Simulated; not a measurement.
**Nudged elastic band run: C4H6O2**

Input file:

```yaml
crystal:
  periodic: [false, false, false]
  atoms:
    - { symbol: C, position_ang: [0.008144, -1.482578, 0.972407] }
    - { symbol: C, position_ang: [0.456029, -0.442401, 0.258304] }
    - { symbol: O, position_ang: [1.598411, 0.236209, 0.51567] }
    - { symbol: C, position_ang: [-0.260023, 0.152392, -0.9132] }
    - { symbol: C, position_ang: [-0.791404, 1.539499, -0.621897] }
    - { symbol: O, position_ang: [-1.852115, 1.943651, -1.010328] }
    - { symbol: H, position_ang: [-0.929648, -1.970817, 0.709134] }
    - { symbol: H, position_ang: [0.568425, -1.873863, 1.826278] }
    - { symbol: H, position_ang: [2.009456, -0.122722, 1.311007] }
    - { symbol: H, position_ang: [0.464488, 0.26127, -1.742081] }
    - { symbol: H, position_ang: [-1.088396, -0.479063, -1.258126] }
    - { symbol: H, position_ang: [-0.106467, 2.183422, -0.013067] }
basis:
  gaussian: { orbitals: def2-SVP }
hamiltonian:
  xc: pbe0
  dispersion: d4
neb:
  order_check: false
  images: 1
  f_tol: 0.03
  max_iterations: 60
  climbing: false
  final_atoms:
    - { symbol: C, position_ang: [0.46579564, -1.46892014, 0.96383957] }
    - { symbol: C, position_ang: [0.5467558, -0.03920925, 0.50781278] }
    - { symbol: O, position_ang: [1.12503798, 0.81663736, 1.13235079] }
    - { symbol: C, position_ang: [-0.1415555, 0.30027533, -0.80518718] }
    - { symbol: C, position_ang: [-0.84715062, 1.63621026, -0.7639652] }
    - { symbol: O, position_ang: [-1.88476383, 1.8551906, -1.32503014] }
    - { symbol: H, position_ang: [-0.58621787, -1.73922372, 1.15178933] }
    - { symbol: H, position_ang: [1.05382418, -1.60513523, 1.87982234] }
    - { symbol: H, position_ang: [0.83017341, -2.14530997, 0.17427222] }
    - { symbol: H, position_ang: [0.66597761, 0.39439161, -1.5561069] }
    - { symbol: H, position_ang: [-0.83372278, -0.47555764, -1.16200695] }
    - { symbol: H, position_ang: [-0.31725401, 2.41564981, -0.16348965] }
  initial_path:
    images:
      - { positions_ang: [[0.008144, -1.482578, 0.972407], [0.456029, -0.442401, 0.258304], [1.598411, 0.236209, 0.51567], [-0.260023, 0.152392, -0.9132], [-0.791404, 1.539499, -0.621897], [-1.852115, 1.943651, -1.010328], [-0.929648, -1.970817, 0.709134], [0.568425, -1.873863, 1.826278], [2.009456, -0.122722, 1.311007], [0.464488, 0.26127, -1.742081], [-1.088396, -0.479063, -1.258126], [-0.106467, 2.183422, -0.013067]] }
      - { positions_ang: [[0.12735138, -1.38241293, 1.02421225], [0.51724868, -0.30826847, 0.2863761], [1.65068025, 0.35903961, 0.60286403], [-0.09543039, 0.21801541, -0.94884608], [-0.81136323, 1.52123016, -0.64591001], [-2.02577008, 1.74286765, -0.6952624], [-0.81059621, -1.85785739, 0.74352035], [0.63379307, -1.67906263, 1.88664047], [1.39853974, -0.88177955, 1.12600827], [0.54840508, 0.34949612, -1.73771278], [-0.95117091, -0.4903087, -1.27286893], [-0.10478738, 2.35403972, -0.33492029]] }
      - { positions_ang: [[0.46579564, -1.46892014, 0.96383957], [0.5467558, -0.03920925, 0.50781278], [1.12503798, 0.81663736, 1.13235079], [-0.1415555, 0.30027533, -0.80518718], [-0.84715062, 1.63621026, -0.7639652], [-1.88476383, 1.8551906, -1.32503014], [-0.58621787, -1.73922372, 1.15178933], [1.05382418, -1.60513523, 1.87982234], [0.83017341, -2.14530997, 0.17427222], [0.66597761, 0.39439161, -1.5561069], [-0.83372278, -0.47555764, -1.16200695], [-0.31725401, 2.41564981, -0.16348965]] }
```

Command:

```bash
$ dft run input.yaml --threads 2 --pin off --max-ram 3072MiB --backend cpu --events-out ev --progress --plain --runs-dir out
```

Output, in part (warnings, iteration lines, the closing report on the highest movable image, with atoms numbered from 0):

```
NEB end point (image 0): max|allowed force component| = 1.024e-2 eV/Å (the criterion of neb.relax_end_points is 1.000e-2)
NEB end point (image 2): max|allowed force component| = 4.703e-3 eV/Å (the criterion of neb.relax_end_points is 1.000e-2)
NEB iter   1: max|band force component| = 5.461e0 eV/Å  barrier→ = 3.7922 eV  barrier← = 4.3304 eV  Δτ_max = 0.1951 Å  (87 SCF iters)
NEB iter   2: max|band force component| = 2.617e0 eV/Å  barrier→ = 3.3415 eV  barrier← = 3.8797 eV  Δτ_max = 0.1916 Å  (32 SCF iters)
NEB iter   3: max|band force component| = 2.186e0 eV/Å  barrier→ = 3.2714 eV  barrier← = 3.8096 eV  Δτ_max = 0.1883 Å  (38 SCF iters)
NEB iter   4: max|band force component| = 2.819e0 eV/Å  barrier→ = 2.9460 eV  barrier← = 3.4842 eV  Δτ_max = 0.0980 Å  (38 SCF iters)
NEB iter   5: max|band force component| = 2.359e0 eV/Å  barrier→ = 2.2755 eV  barrier← = 2.8137 eV  Δτ_max = 0.0993 Å  (33 SCF iters)
NEB iter   6: max|band force component| = 2.121e0 eV/Å  barrier→ = 1.6450 eV  barrier← = 2.1832 eV  Δτ_max = 0.0899 Å  (33 SCF iters)
NEB iter   7: max|band force component| = 1.389e0 eV/Å  barrier→ = 1.1143 eV  barrier← = 1.6525 eV  Δτ_max = 0.1974 Å  (33 SCF iters)
NEB iter   8: max|band force component| = 1.762e0 eV/Å  barrier→ = 0.2789 eV  barrier← = 0.8171 eV  Δτ_max = 0.0979 Å  (36 SCF iters)
NEB iter   9: max|band force component| = 1.229e0 eV/Å  barrier→ = 0.0000 eV  barrier← = 0.5382 eV  Δτ_max = 0.0999 Å  (30 SCF iters)
NEB iter  10: max|band force component| = 6.015e-1 eV/Å  barrier→ = 0.0000 eV  barrier← = 0.5382 eV  Δτ_max = 0.0958 Å  (31 SCF iters)
NEB iter  11: max|band force component| = 9.174e-1 eV/Å  barrier→ = 0.0000 eV  barrier← = 0.5382 eV  Δτ_max = 0.0464 Å  (31 SCF iters)
NEB iter  12: max|band force component| = 1.682e-1 eV/Å  barrier→ = 0.0000 eV  barrier← = 0.5382 eV  Δτ_max = 0.0611 Å  (31 SCF iters)
NEB iter  13: max|band force component| = 1.763e-1 eV/Å  barrier→ = 0.0000 eV  barrier← = 0.5382 eV  Δτ_max = 0.0305 Å  (32 SCF iters)
NEB iter  14: max|band force component| = 3.213e-2 eV/Å  barrier→ = 0.0000 eV  barrier← = 0.5382 eV  Δτ_max = 0.0132 Å  (33 SCF iters)
NEB iter  15: max|band force component| = 2.064e-2 eV/Å  barrier→ = 0.0000 eV  barrier← = 0.5382 eV  Δτ_max = 0.0000 Å  (55 SCF iters)
Total energy: -8323.46349889 eV, -305.8816417380 hartree
Atom 0 at     0.008144    -1.482578     0.972407 Å, force     0.000486     0.000235    -0.001537 eV/Å
Atom 1 at     0.456029    -0.442401     0.258304 Å, force     0.005931    -0.004134     0.000786 eV/Å
Atom 2 at     1.598411     0.236209     0.515670 Å, force    -0.002499    -0.000474     0.002731 eV/Å
Atom 3 at    -0.260023     0.152392    -0.913200 Å, force    -0.006025     0.010239    -0.002156 eV/Å
Atom 4 at    -0.791404     1.539499    -0.621897 Å, force     0.000028    -0.005356     0.001270 eV/Å
Atom 5 at    -1.852115     1.943651    -1.010328 Å, force    -0.000160     0.001329    -0.000519 eV/Å
Atom 6 at    -0.929648    -1.970817     0.709134 Å, force    -0.000882     0.001603     0.002484 eV/Å
Atom 7 at     0.568425    -1.873863     1.826278 Å, force    -0.000479    -0.000650    -0.000209 eV/Å
Atom 8 at     2.009456    -0.122722     1.311007 Å, force    -0.000559     0.001604    -0.002435 eV/Å
Atom 9 at     0.464488     0.261270    -1.742081 Å, force     0.002105    -0.000881     0.001015 eV/Å
Atom 10 at    -1.088396    -0.479063    -1.258126 Å, force     0.000951    -0.002327    -0.000732 eV/Å
Atom 11 at    -0.106467     2.183422    -0.013067 Å, force     0.001103    -0.001188    -0.000698 eV/Å
Dipole moment:     0.492324    -0.339370     0.270710 e Å
```

It converged. The highest image is an end point: on this band no image between the ends rises above it. So few images can step over the top or miss a turn of the path. The orbitals stay closed-shell, which can raise the energy where a bond breaks towards radicals; this wasn't checked here.

Final band (atoms are numbered from 1 in the order of the input):

```json
{"image": "0", "path coordinate (Å)": "0.00", "energy (kJ/mol)": "0.0", "O3–H9 (Å)": "0.96", "C1–H9 (Å)": "2.44"}
{"image": "1", "path coordinate (Å)": "2.14", "energy (kJ/mol)": "-36.9", "O3–H9 (Å)": "2.39", "C1–H9 (Å)": "1.10"}
{"image": "2", "path coordinate (Å)": "4.28", "energy (kJ/mol)": "-51.9", "O3–H9 (Å)": "3.13", "C1–H9 (Å)": "1.10"}
```

The run took 38 s on 2 threads of Intel(R) Xeon(R) Platinum 8488C (Sapphire Rapids), with other jobs on the host, peak memory 0.28 GiB.
